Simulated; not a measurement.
Reaction (homolysis of the C–H bond): `CCCF` → `C[CH]CF`• + H•

Program: an electronic-structure code. Geometries: PBE0-D4/def2-TZVP. ΔE: electronic, gas phase. CCSD(T)/CBS adds triple-zeta CCSD(T) − MP2 to the extrapolated MP2 energy (def2 sets, frozen cores). This one scheme is used for every species, atoms too. DFT in def2-TZVPP. HSE06 is defined as in plane-wave codes. No spin–orbit coupling; open shells (•) take unrestricted orbitals. One conformer a species, not always the lowest.

```json
{"level": "PBE-D4", "ΔE (kcal/mol)": "102.1", "difference from CCSD(T)/CBS": "-6.0"}
{"level": "BLYP-D4", "ΔE (kcal/mol)": "102.4", "difference from CCSD(T)/CBS": "-5.7"}
{"level": "B97M-V", "ΔE (kcal/mol)": "104.6", "difference from CCSD(T)/CBS": "-3.5"}
{"level": "r2SCAN0-D4", "ΔE (kcal/mol)": "101.5", "difference from CCSD(T)/CBS": "-6.6"}
{"level": "BLYP", "ΔE (kcal/mol)": "101.6", "difference from CCSD(T)/CBS": "-6.5"}
{"level": "r2SCAN0", "ΔE (kcal/mol)": "101.4", "difference from CCSD(T)/CBS": "-6.7"}
{"level": "HSE06", "ΔE (kcal/mol)": "102.5", "difference from CCSD(T)/CBS": "-5.6"}
{"level": "BHLYP", "ΔE (kcal/mol)": "103.4", "difference from CCSD(T)/CBS": "-4.7"}
{"level": "LC-ωPBE", "ΔE (kcal/mol)": "102.6", "difference from CCSD(T)/CBS": "-5.5"}
{"level": "MP2/def2-SVP", "ΔE (kcal/mol)": "104.2", "difference from CCSD(T)/CBS": "-3.9"}
{"level": "CCSD/def2-SVP", "ΔE (kcal/mol)": "104.1", "difference from CCSD(T)/CBS": "-4.0"}
{"level": "SCS-MP2/def2-TZVPP", "ΔE (kcal/mol)": "108.4", "difference from CCSD(T)/CBS": "0.3"}
{"level": "CCSD/def2-TZVPP", "ΔE (kcal/mol)": "105.9", "difference from CCSD(T)/CBS": "-2.2"}
{"level": "HF/def2-QZVPP", "ΔE (kcal/mol)": "82.2", "difference from CCSD(T)/CBS": "-25.9"}
{"level": "MP2/def2-QZVPP", "ΔE (kcal/mol)": "107.5", "difference from CCSD(T)/CBS": "-0.6"}
{"level": "SCS-MP2/def2-QZVPP", "ΔE (kcal/mol)": "109.4", "difference from CCSD(T)/CBS": "1.3"}
{"level": "CCSD(T)/CBS", "ΔE (kcal/mol)": "108.1", "difference from CCSD(T)/CBS": "0"}
```

Largest T1 diagnostic among the species: 0.012.

At CCSD(T), def2-SVP lies −3.4 kcal/mol from the extrapolated value and def2-TZVPP −1.4 kcal/mol: correlation converges slowly with the basis, and small sets miss more of it in the bonded molecule than in its fragments. From BLYP to BHLYP (50 % exact exchange), in def2-TZVPP and without D4, ΔE moves by +1.8 kcal/mol. Leaving LDA and LC-ωPBE aside and taking each functional with its dispersion term where it has one, the values, not all of them listed here, spread over 5.6 kcal/mol, from r2SCAN-D4 to ωB97M-V. LDA lies +11.6 kcal/mol from PBE without D4, its usual overbinding.

CCSD(T)/CBS has its own doubt, a few kJ/mol and more with outer-core shells, so smaller differences from it don't rank the levels.

Wall times of runs on species here (10 to 11 atoms): BLYP-D4/def2-TZVPP single point (2 runs), 1.1 to 1.3 s each; LC-wPBE/def2-TZVPP single point, 1.6 s; r2SCAN-D4/def2-TZVPP single point (2 runs), 2.2 to 2.6 s each; B97M-V/def2-TZVPP single point (2 runs), 3.3 to 4 s each; PBE0-D4/def2-TZVP relaxation (2 runs), 10 to 12 s each; CCSD(T)/def2-TZVPP single point (2 runs), 36 to 83 s each. They ran on 4 threads of Intel Xeon Platinum 8175M (where recorded). Some hosts were shared, and the program was a development build.
